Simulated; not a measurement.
Input file:

```yaml
crystal:
  periodic: [false, false, false]
  atoms:
    - {symbol: Ge, position_ang: [0.000000, 0.000000, 0.000000]}
    - {symbol: N, position_ang: [0.000000, 0.000000, 2.003100]}
basis:
  gaussian: {orbitals: "6-31G*"}
magnetization: {spin_polarized: false, initial_magnetization: 5}
correlation: {active_space: {ras: {orbitals: [2, 5, 28], electrons: 9, max_holes: 2, max_particles: 2}, fixed_orbitals: true}}
scf: {lower_state_search: off}
output: {forces: true}
```

```sh
$ dft run in.yaml --threads 1 --pin off --events-out ev --progress --plain --max-ram 2393MiB
```

Output:

```
these checks for a lower state are left out or cut short: starts, cluster_reference, orbital_swaps, neighbouring_geometries, increment
447 factors; integrals over basis functions are off by at most 7.2e-4 eV
mean field evaluation 1: about -57941.8043 eV, gradient 1.2e1 eV
mean field evaluation 2: about -57941.8057 eV, gradient 1.2e1 eV
mean field evaluation 4: about -57942.9940 eV, gradient 1.7e0 eV
mean field evaluation 8: about -57943.0559 eV, gradient 1.7e-1 eV
mean field -57943.05622531 eV, -2129.3680410659 hartree, gradient 3.3e-6 eV, S^2 8.750000; 0 other end points of the search recorded, 0 dependent functions left out
reference -57943.05622531 eV, -2129.3680410659 hartree; 22, 17 occupied and 28, 33 virtual orbitals, 447 factors
state -57947.44006426 eV, -2129.5291441761 hartree
the calculation of the forces begins
mean field evaluation 16: about -57943.0562 eV, gradient 3.3e-6 eV
Total energy: -57947.44006426 eV, -2129.5291441761 hartree
Atom 0 at     0.000000     0.000000     0.000000 Å, force     0.000000     0.000000    -3.037656 eV/Å
Atom 1 at     0.000000     0.000000     2.003100 Å, force    -0.000000    -0.000000     3.037656 eV/Å
Dipole moment:    -0.000000    -0.000000     0.157225 e Å
Checks for a lower state left out: starts, cluster_reference, orbital_swaps, neighbouring_geometries, increment
```

Natural occupations: 1.9707 1.9394 1.0004 0.9965 0.9965 0.9899 0.9899 0.0343 0.0084 0.0082 0.0082 0.0071 0.0071 0.0056 0.0044 0.0044 0.0041 0.0038 0.0038 0.0038 0.0038 0.0031 0.0024 0.0024.

Forces (eV/Å):
```
Ge   0.000  0.000 -3.038
N    0.000  0.000  3.038
```

Ran on 1 thread of AMD EPYC 7R43, shared host: 3.8 s wall, 0.21 GiB peak host memory.
